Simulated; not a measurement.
Results of PBE (plane waves, PAW) for bcc Na.

A relaxed, unreconstructed slab of the (111) face has 12 atoms, two equal faces of 30.509 Å² each and an energy of -17836.0528 eV. A bulk cell of 3 atoms with the same orientation and in-plane k mesh has -4459.2491 eV. Energies are extrapolated to zero smearing.

Numerical settings: plane-wave cutoff 500 eV, 12×12×1 k mesh (along the axes of the cell as run), Fermi–Dirac smearing 0.1 eV, scalar-relativistic PAW data made under PBE.

Worked out: γ = (E_slab − N E_bulk per atom)/2A = [-17836.0528 − 12 × (-4459.2491/3)]/(2 × 30.509) = 0.0155 eV/Å². With 16.022 J/m² per eV/Å² this is 0.25 J/m², or 0.47 eV per surface cell and face.

The program is an electronic-structure code.
